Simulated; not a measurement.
Wurtzite ZnSe (metastable phase) was calculated with BLYP (plane waves, PAW).

Numerical settings: plane-wave cutoff 520 eV, 12×12×6 k mesh (along the axes of the cell as run), Fermi–Dirac smearing 0.01 eV, scalar-relativistic PAW data made under PBE.

Shape and atoms are relaxed at each volume.

The direct gap at Γ against volume; x = 100 ln(V/24.983 Å³). One gap is withheld.

```csv
V (Å³/atom),x,gap (eV)
23.984,-4.08,1.050
24.483,-2.02,0.967
24.983,0.00,0.887
25.483,1.98,0.809
25.982,3.92,?
```

### Question
Fit a straight line to the rows shown, give the volume deformation potential and predict the withheld gap.

### Answer
Means of the 4 rows: x̄ = -1.030, ȳ = 0.9283 eV. Σ(x − x̄)(y − ȳ) = -0.8111 and Σ(x − x̄)² = 20.404, so the slope is -0.0398 eV per unit of x, and dE_g/d ln V = -4.0 eV. At x = 3.92: 0.9283 + (-0.0398) × (3.92 − (-1.030)) = 0.731 eV. The run gives 0.736 eV, 0.005 eV above the line, as the curve bends the same way over all rows.

Spin–orbit coupling is not included.

Note: the cell is over a tenth larger than the published one, as BLYP overestimates the volume; the gaps belong to these larger cells.

The program is an electronic-structure code.
